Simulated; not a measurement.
`CCOCC#N` + NH₃ → `CCOCN` + `C#N`  (substitution at a C–C bond)

Program: an electronic-structure code. Geometries: PBE0-D4/def2-TZVP. ΔE: electronic, gas phase. CCSD(T)/CBS adds triple-zeta CCSD(T) − MP2 to the extrapolated MP2 energy (def2 sets, frozen cores). This one scheme is used for every species. Functionals use def2-TZVPP. One conformer a species, not always the lowest.

`CCOCC#N`:

Cartesian coordinates in Å:
```
C -1.499 -0.043 -0.694
C -0.232 0.783 -0.659
O 0.957 0.007 -0.713
C 1.211 -0.765 0.419
C 1.382 0.038 1.638
N 1.500 0.673 2.589
H -1.504 -0.708 -1.560
H -1.630 -0.644 0.209
H -2.363 0.620 -0.766
H -0.211 1.429 0.228
H -0.174 1.427 -1.538
H 0.424 -1.506 0.614
H 2.138 -1.311 0.233
```

NH₃:

```xyz
4

N    -0.031    0.268   -0.080
H     0.224   -0.328   -0.857
H     0.691    0.167    0.622
H    -0.884   -0.107    0.315
```

`CCOCN`:

```xyz
14

C     0.016    1.558   -1.536
C    -0.579    0.747   -0.413
O     0.360   -0.210    0.007
C    -0.122   -1.018    1.065
N     0.835   -1.980    1.480
H    -0.696    2.311   -1.882
H     0.275    0.914   -2.378
H     0.923    2.067   -1.203
H    -1.503    0.248   -0.747
H    -0.855    1.401    0.430
H    -0.383   -0.377    1.919
H    -1.036   -1.535    0.739
H     1.682   -1.530    1.802
H     1.082   -2.596    0.716
```

`C#N`:

```xyz
3

C    -0.019   -0.016   -0.006
N     0.846    0.693    0.242
H    -0.826   -0.677   -0.236
```

| level | ΔE (kcal/mol) | difference from CCSD(T)/CBS |
| --- | --- | --- |
| PBE-D4 | 6.9 | 0.9 |
| r2SCAN-D4 | 6.7 | 0.7 |
| PBE0-D4 | 6.9 | 0.9 |
| ωB97X-V | 5.9 | -0.1 |
| ωB97M-V | 6.0 | 0.0 |
| B2PLYP | 5.8 | -0.2 |
| PBE | 6.5 | 0.5 |
| r2SCAN | 6.6 | 0.6 |
| PBE0 | 6.5 | 0.5 |
| HF/def2-TZVPP | 4.7 | -1.3 |
| MP2/def2-TZVPP | 6.5 | 0.5 |
| CCSD/def2-TZVPP | 5.6 | -0.4 |
| CCSD(T)/def2-TZVPP | 5.8 | -0.2 |
| MP2/def2-QZVPP | 6.6 | 0.6 |
| SCS-MP2/def2-QZVPP | 5.9 | -0.1 |
| CCSD/CBS(def2) | 5.8 | -0.2 |
| CCSD(T)/CBS | 6.0 | 0 |

Largest T1 diagnostic among the species: 0.014.

The D4 term adds +0.8 kcal/mol with B3LYP and +0.4 kcal/mol with PBE0; it sums over pairs of atoms, weighted by their polarisabilities, and B3LYP, whose exchange is more repulsive, gets the larger term. In def2-TZVPP, CCSD(T) changes the Hartree–Fock value by +1.2 kcal/mol (the triples alone add +0.3 kcal/mol) and MP2 changes it by +1.8 kcal/mol.

B3LYP here is the variant with VWN-RPA as its local correlation; programs differ in this.

CCSD(T)/CBS has its own doubt, a few kJ/mol and more with outer-core shells, so smaller differences from it don't rank the levels.

Wall-clock times of runs on species here (3 to 14 atoms): B97M-V/def2-TZVPP single point (2 runs), 0.85 to 1.2 s each on 2 threads; PBE-D4/def2-TZVPP single point (4 runs), 0.35 to 8 s each on 2 to 4 threads, plus one NVIDIA H100 GPU for one of the runs; wB97X-V/def2-TZVPP single point (4 runs), 0.85 to 10 s each on 2 to 4 threads, plus one NVIDIA H100 GPU for one of the runs; CCSD(T)/def2-QZVPP single point (2 runs), 3.6 to 10 s each on 2 threads; CCSD(T)/def2-TZVPP single point (4 runs), 0.6 s to 5 min each on 2 to 4 threads, plus one NVIDIA H100 GPU for one of the runs; MP2/def2-QZVPP single point (2 runs), 11 to 33 s each on 2 to 4 threads, plus one NVIDIA H100 GPU for one of the runs. They ran on AMD EPYC 7R13 or Arm Neoverse V1 (where recorded). Some hosts and some GPUs were shared, and the program was a development build.
